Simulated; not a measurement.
The input, for the program:

```yaml
crystal:
  periodic: [false, false, false]
  atoms:
    - {symbol: Ge, position_ang: [-0.038755, 0.000000, 0.904170]}
    - {symbol: Ge, position_ang: [0.038755, 0.000000, -0.904170]}
    - {symbol: H, position_ang: [0.485364, -1.257455, 1.620943]}
    - {symbol: H, position_ang: [0.485364, 1.257455, 1.620943]}
    - {symbol: H, position_ang: [-0.485364, -1.257455, -1.620943]}
    - {symbol: H, position_ang: [-0.485364, 1.257455, -1.620943]}
basis:
  gaussian: {orbitals: "6-31G*"}
correlation: {method: sc_nevpt2, electrons: valence, active_space: {window: {electrons: 2, orbitals: 2}, places: [1, 2]}}
scf: {lower_state_search: full}
```

```sh
$ dft run in.yaml --threads 1 --pin off --events-out ev --progress --plain --max-ram 2393MiB
```

Question: How does this run end?

Answer: Refused. The input was made wrong on purpose (two definitions of the active space), so the run isn't a sound calculation of what was asked.
```
Error: invalid value for `correlation.active_space`: name one of window, places and ras
```

The run behind this (6 atoms in its input) lasted 0.03 s of wall time on one thread of Arm Neoverse V1. The host was shared with other jobs. The program was a development build.
